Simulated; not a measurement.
Reactions of `NCC=C=O`.

Gas-phase electronic energies from the program, PBE0-D4/def2-TZVP geometries. CCSD(T)/CBS adds triple-zeta CCSD(T) − MP2 to the extrapolated MP2 energy (def2 sets, frozen cores). This one scheme is used for every species, atoms too. DFT in def2-TZVPP. No spin–orbit coupling; open shells (•) take unrestricted orbitals. Spin–orbit coupling would lower the free atoms: a little for C, O. One conformer a species, not always the lowest.

```tsv
reaction	r2SCAN-D4 (kcal/mol)	PBE-D4 (kcal/mol)	ωB97X-V (kcal/mol)	CCSD(T)/def2-SVP (kcal/mol)	CCSD(T)/CBS(def2) (kcal/mol)
`NCC=C=O` + CH₃NH₂ → `NCCN` + `C=C=O`	-3.9	-3.2	-3.9	-3.5	-3.7
`NCC=C=O` → `CC(N)=C=O`	1.1	0.2	1.6	0.7	1.9
`NCC=C=O` → 3 C• + 5 H• + N• + O•	996.2	1033.1	994.3	939.9	989.4
`NCC=C=O` → `CC(=N)C=O`	-6.0	-5.8	-8.0	-13.2	-8.7
`NCC=C=O` → `NC1=C(O)C1`	37.3	34.6	36.5	38.4	37.2
```

Largest T1 diagnostic: 0.016, for `C=C=O`.

Wall-clock times of runs on species here: PBE0-D4/def2-TZVP vibrational analysis (7 runs), 21 s to 3.5 min each. They ran on 2 to 4 threads of various AMD EPYC, Arm Neoverse and Intel Xeon processors (where recorded). Some shared hosts; development build.
